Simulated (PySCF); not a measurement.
Which level of theory gave which numbers?

Compound: ethylisocyanate, C₃H₅NO.
InChI=1S/C3H5NO/c1-2-4-3-5/h2H2,1H3

The closed-shell ground state was solved 5 times with PySCF (density fitting, gas phase), always in the pcJ-1 basis (185 functions), with these functionals: B97-2, CAM-B3LYP, HF, LDA and PBE0. Isolated species at its PBE0-D3(BJ)/def2-SVP geometry (one conformer only).

| row | total energy (Eh) | HOMO (eV) | LUMO (eV) | dipole (D) |
| --- | --- | --- | --- | --- |
| P | -247.0290 | -7.97 | 0.96 | 3.34 |
| Q | -245.2608 | -6.75 | -0.34 | 3.30 |
| R | -247.1995 | -9.33 | 1.98 | 3.36 |
| S | -247.2281 | -7.72 | 0.91 | 3.32 |
| T | -245.8240 | -11.34 | 4.06 | 3.64 |

Question: Which functional belongs to which row?

Answer: P = PBE0, Q = LDA, R = CAM-B3LYP, S = B97-2, T = HF. By rising HOMO–LUMO gap: LDA (LDA) 6.41 eV; B97-2 (global hybrid, 21 % exact exchange) 8.63 eV; PBE0 (global hybrid, 25 % exact exchange) 8.93 eV; CAM-B3LYP (range-separated hybrid) 11.31 eV; HF (all exact exchange) 15.40 eV. Total energies of different functionals aren't bounds to one another; each is stationary for its own functional.

Shape of the structure used: `[CH3:1][CH2:2][N:3]=[C:4]=[O:5]`: C1–C2–N3–C4 -7°.

Timing: 5 timed runs behind this (inputs of 10 atoms) took 9.3 to 17 s of wall time each (median 13 s), on one thread of Arm Neoverse V1. For example: HF/pcJ-1 indirect spin-spin coupling, 9.3 s; CAM-B3LYP/pcJ-1 indirect spin-spin coupling, 17 s. This isn't a like-for-like benchmark. The hosts were shared with other jobs, which can slow a run.
